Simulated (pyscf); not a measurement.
Four-centre exchange: `[CH3][Si]([CH3])([CH3])[OH]` + `[CH3][OH]` → `[CH3][CH3]` + `[CH3][Si]([CH3])([OH])[OH]`

Gas phase, singlet surface, charge 0. Bonds broken: C1–Si2, C16–O17. Bonds formed: C1–C16, Si2–O17. PySCF, gas phase, ωB97X-D3(BJ)/def2-SVP geometries.

Transition state (Å):

```xyz
21

C     -0.6495    -0.7545     1.4975
Si     0.2960     0.4036    -0.4465
C     -0.8191     1.8475     0.0218
C      1.9656     0.2700     0.4137
O      0.7224     0.8721    -2.0553
H     -0.3068    -1.7878     1.6708
H      0.0990    -0.0822     1.9501
H     -1.5924    -0.5737     2.0361
H     -0.3044     2.7919    -0.2264
H     -1.1135     1.8775     1.0797
H     -1.7319     1.8202    -0.5964
H      2.7664     0.5393    -0.2926
H      2.0323     0.9364     1.2885
H      2.1480    -0.7576     0.7638
H      1.1452     1.7311    -2.1385
C     -2.0930    -1.3019    -0.2224
O     -0.3605    -1.0712    -1.1225
H     -2.6068    -0.3867     0.0732
H     -2.3640    -1.6251    -1.2328
H     -2.1504    -2.1179     0.4973
H     -0.2969    -1.0131    -2.0957
```

One imaginary mode, 757i cm⁻¹; descent along it reached the two sides named, in the forms told below.

```csv
bond,change,reactant side (Å),saddle,product side
C1–Si2,breaks,1.873,2.452,4.2
C16–O17,breaks,1.405,1.966,3.5
C1–C16,forms,4.7,2.311,1.527
Si2–O17,forms,3.3,1.750,1.675
```

Electronic energies relative to the separated reactants (kcal/mol):

```json
[
 {"level": "ωB97X-D3(BJ)/def2-TZVP", "barrier": "92.6", "reaction energy": "-37.4", "reverse barrier": "130.0"},
 {"level": "PBE/def2-TZVP", "barrier": "83.1", "reaction energy": "-36.9", "reverse barrier": "120.0"},
 {"level": "r²SCAN/def2-TZVP", "barrier": "84.8", "reaction energy": "-39.0", "reverse barrier": "123.8"},
 {"level": "B3LYP-D3(BJ)/def2-TZVP", "barrier": "86.3", "reaction energy": "-38.1", "reverse barrier": "124.5"},
 {"level": "PBE0-D3(BJ)/def2-TZVP", "barrier": "89.1", "reaction energy": "-37.2", "reverse barrier": "126.3"},
 {"level": "M06-2X/def2-TZVP", "barrier": "90.1", "reaction energy": "-39.4", "reverse barrier": "129.5"},
 {"level": "ωB97M-D3(BJ)/def2-TZVP", "barrier": "88.5", "reaction energy": "-38.6", "reverse barrier": "127.1"},
 {"level": "HF/def2-TZVP", "barrier": "119.5", "reaction energy": "-40.4", "reverse barrier": "159.9"}
]
```

With ωB97M-D3(BJ)/def2-TZVP energies and thermal terms (ideal gas, 1 atm, RRHO with modes under 100 cm⁻¹ raised to 100, one conformer, R ln 2 for chiral ones without a mode under 150 cm⁻¹), in kcal/mol:

```csv
T (K),ΔH‡,ΔG‡,ΔH,ΔG
298,87.7,100.2,-38.4,-37.5
600,88.6,112.5,-38.4,-36.6
900,89.5,124.2,-38.4,-35.7
1200,90.3,135.7,-38.4,-34.8
```

On the reactant side the descent ends in a complex (not fully relaxed), 6.7 kcal/mol under the separated species and 99.3 kcal/mol under the saddle at ωB97X-D3(BJ)/def2-TZVP. From the product side, CH₃• + CH₃• + H₃C–Si(CH₃)(OH)–OH lies, by one bond made or cut, 29.0 kcal/mol under this saddle at ωB97M-D3(BJ)/def2-TZVP. This is the saddle that the search found; another between the same sides may lie lower.
